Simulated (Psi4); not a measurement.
**BNH3Cl (SMILES NBCl): B3LYP/6-31G(d) (spherical functions)**

Aim: the vertical singlet–triplet gap of BNH3Cl at B3LYP/6-31G* (spherical functions), from 2 runs. 

The results are computed with Psi4 1.11.

**1. The structure to begin with**

The species is BNH3Cl (6 atoms), meant as a singlet with charge 0. SMILES: `NBCl`. Geometry: relaxed at PBE0-D4/def2-TZVP.

Bond lengths: N1–B2 1.383 Å, B2–Cl3 1.768 Å, N1–H4 1.005 Å, N1–H5 1.006 Å, B2–H6 1.191 Å. Angles: N1–B2–Cl3 119.7°, N1–B2–H6 121.5°, Cl3–B2–H6 118.8°, B2–N1–H4 122.2°, B2–N1–H5 123.2°, H4–N1–H5 114.7°.

**2. A single-point energy at B3LYP/6-31G(d) (spherical functions)**

job.json

```json
{
 "schema_name": "qcschema_input",
 "schema_version": 1,
 "molecule": {
  "schema_name": "qcschema_molecule",
  "schema_version": 2,
  "symbols": ["N", "B", "Cl", "H", "H", "H"],
  "geometry": [-0.74757565, -0.01473986, -1.24343979, 0.69844278, -0.30027748, 0.91406053, 1.00136587, 2.24745128, 3.05379742, -0.96716183, -1.41597179, -2.50691068, -1.66031337, 1.59587371, -1.67845474, 1.75517762, -2.23346731, 1.37401987],
  "molecular_charge": 0,
  "molecular_multiplicity": 1,
  "fix_symmetry": "c1",
  "fix_com": true,
  "fix_orientation": true
 },
 "driver": "energy",
 "model": {
  "method": "b3lyp",
  "basis": "6-31G*"
 },
 "keywords": {
  "puream": true,
  "e_convergence": 1e-09,
  "d_convergence": 1e-08,
  "scf_type": "pk",
  "dft_radial_points": 99,
  "dft_spherical_points": 590
 }
}
```

Started as:

```sh
$ psi4 --qcschema job.json -n 1 --memory 2200MB
```

stdout (excerpt; [...] marks lines left out):

```text
[...]
  Running in c1 symmetry.
[...]
  Nuclear repulsion =   85.398153575896458
[...]
  Multiplicity = 1
[...]
  Nalpha       = 16
  Nbeta        = 16
[...]
    Number of basis functions: 52
[...]
   @RKS iter   1:  -541.47449216038501   -1.64937e-01   1.31105e-02 ADIIS/DIIS
[...]
   @RKS iter  11:  -541.68558286377595    2.27374e-13   2.45473e-09 DIIS
[...]
    Orbital Energies [Eh]
    ---------------------
    Doubly Occupied:
       1A   -101.504514     2A    -14.340326     3A     -9.438846
       4A     -7.199139     5A     -7.194018     6A     -7.192733
       7A     -6.782328     8A     -0.889121     9A     -0.814586
      10A     -0.535717    11A     -0.529507    12A     -0.427917
      13A     -0.367668    14A     -0.346899    15A     -0.298776
      16A     -0.290070
[...]
  @RKS Final Energy:  -541.68558286377595
   => Energetics <=
    Nuclear Repulsion Energy =             85.3981535758964583
    One-Electron Energy =                -914.6129682026883074
    Two-Electron Energy =                 320.1322925878526462
    DFT Exchange-Correlation Energy =     -32.6030608248367670
    Empirical Dispersion Energy =           0.0000000000000000
    VV10 Nonlocal Energy =                  0.0000000000000000
    Total Energy =                       -541.6855828637759487
[...]
 Multipole Moments:
 ------------------------------------------------------------------------------------
     Multipole            Electronic (a.u.)      Nuclear  (a.u.)        Total (a.u.)
 ------------------------------------------------------------------------------------
 L = 1.  Multiply by 2.5417464519 to convert [e a0] to [Debye]
 Dipole X            :        -14.9161984           14.4101066           -0.5060918
 Dipole Y            :        -34.8570989           34.5485399           -0.3085590
 Dipole Z            :        -45.9888321           44.9694347           -1.0193974
 Magnitude           :                                                    1.1791983
[...]
```

The result, in JSON:

```text
{
 "driver": "energy",
 "model": {
  "method": "b3lyp",
  "basis": "6-31G*"
 },
 "success": true,
 "return_result": -541.685582863776,
 "properties": {
  "calcinfo_nbasis": 52,
  "calcinfo_nmo": 52,
  "calcinfo_nalpha": 16,
  "calcinfo_nbeta": 16,
  "calcinfo_natom": 6,
  "nuclear_repulsion_energy": 85.39815357589646,
  "return_energy": -541.685582863776,
  "scf_one_electron_energy": -914.6129682026883,
  "scf_two_electron_energy": 320.13229258785265,
  "scf_xc_energy": -32.60306082483677,
  "scf_dipole_moment": [-0.5060918071548297, -0.3085589505530848, -1.0193973723748684],
  "scf_total_energy": -541.685582863776,
  "scf_iterations": 11
 }
}
```

Run time: 9.3 s. Hardware: 1 thread of AMD EPYC 7R43 (Zen 3), shared host; peak memory 0.67 GiB.

**3. The triplet**

Edit job.json of step 2 so:

```diff
@@ -9,3 +9,3 @@
   "molecular_charge": 0,
-  "molecular_multiplicity": 1,
+  "molecular_multiplicity": 3,
   "fix_symmetry": "c1",
@@ -20,2 +20,3 @@
  "keywords": {
+  "reference": "uks",
   "puream": true,
@@ -25,3 +26,5 @@
   "dft_radial_points": 99,
-  "dft_spherical_points": 590
+  "dft_spherical_points": 590,
+  "maxiter": 100,
+  "scf_properties": ["DIPOLE", "WIBERG_LOWDIN_INDICES", "MAYER_INDICES"]
  }
```

Started as:

```sh
$ psi4 --qcschema job.json -n 1 --memory 2200MB
```

stdout (excerpt; [...] marks lines left out):

```text
[...]
  Running in c1 symmetry.
[...]
  Nuclear repulsion =   85.398153575896458
[...]
  Multiplicity = 3
[...]
  Nalpha       = 17
  Nbeta        = 15
[...]
    Number of basis functions: 52
[...]
   @UKS iter   1:  -541.06219717892759    2.47358e-01   1.59831e-02 ADIIS/DIIS
[...]
   @UKS iter  15:  -541.45154709292660   -5.22959e-12   6.71093e-09 DIIS
[...]
   @S^2 Observed:                2.006322018E+00
[...]
    Orbital Energies [Eh]
    ---------------------
    Alpha Occupied:
       1A   -101.522969     2A    -14.430242     3A     -9.454427
       4A     -7.215032     5A     -7.212559     6A     -7.207553
       7A     -6.704066     8A     -0.967515     9A     -0.824839
      10A     -0.592179    11A     -0.574106    12A     -0.423648
      13A     -0.420526    14A     -0.348642    15A     -0.341510
      16A     -0.293096    17A     -0.058909
    Alpha Virtual:
      18A      0.038235    19A      0.082104    20A      0.137052
      21A      0.228285    22A      0.258784    23A      0.385333
      24A      0.430129    25A      0.430670    26A      0.459601
[...]
  @UKS Final Energy:  -541.45154709292660
   => Energetics <=
    Nuclear Repulsion Energy =             85.3981535758964583
    One-Electron Energy =                -913.9525785604409975
    Two-Electron Energy =                 319.6905274680462412
    DFT Exchange-Correlation Energy =     -32.5876495764283263
    Empirical Dispersion Energy =           0.0000000000000000
    VV10 Nonlocal Energy =                  0.0000000000000000
    Total Energy =                       -541.4515470929266030
  UHF NO Occupations:
  HONO-2 :   15  A 1.9986468
  HONO-1 :   16  A 1.0000000
[...]
 Multipole Moments:
 ------------------------------------------------------------------------------------
     Multipole            Electronic (a.u.)      Nuclear  (a.u.)        Total (a.u.)
 ------------------------------------------------------------------------------------
 L = 1.  Multiply by 2.5417464519 to convert [e a0] to [Debye]
 Dipole X            :        -15.4691201           14.4101066           -1.0590135
 Dipole Y            :        -34.3801898           34.5485399            0.1683501
 Dipole Z            :        -46.5760023           44.9694347           -1.6065676
 Magnitude           :                                                    1.9315566
[...]
```

The result, in JSON:

```text
{
 "driver": "energy",
 "model": {
  "method": "b3lyp",
  "basis": "6-31G*"
 },
 "success": true,
 "return_result": -541.4515470929266,
 "properties": {
  "calcinfo_nbasis": 52,
  "calcinfo_nmo": 52,
  "calcinfo_nalpha": 17,
  "calcinfo_nbeta": 15,
  "calcinfo_natom": 6,
  "nuclear_repulsion_energy": 85.39815357589646,
  "return_energy": -541.4515470929266,
  "scf_one_electron_energy": -913.952578560441,
  "scf_two_electron_energy": 319.69052746804624,
  "scf_xc_energy": -32.587649576428326,
  "scf_dipole_moment": [-1.0590135461696075, 0.1683501360739328, -1.6065676331132792],
  "scf_total_energy": -541.4515470929266,
  "scf_iterations": 15
 }
}
```

Run time: 19 s. Hardware: 1 thread of AMD EPYC 7R43 (Zen 3), shared host; peak memory 0.68 GiB.

**4. What came out**

Level: B3LYP/6-31G* (spherical functions).

| quantity | value |
| --- | --- |
| singlet: total energy | -541.68558 Eh |
| singlet: dipole moment | 3.00 D |
| singlet: HOMO energy | -7.89 eV |
| singlet: LUMO energy | 0.46 eV |
| singlet: HOMO–LUMO gap | 8.35 eV |
| triplet: total energy | -541.45155 Eh |
| triplet: dipole moment | 4.91 D |
| triplet: HOMO energy (highest over α and β) | -1.60 eV |
| triplet: ⟨S²⟩ | 2.006 |
| vertical energy of the triplet above the singlet | 6.368 eV |

What this shows: At this shape the triplet lies 6.37 eV (147 kcal/mol) above the singlet.
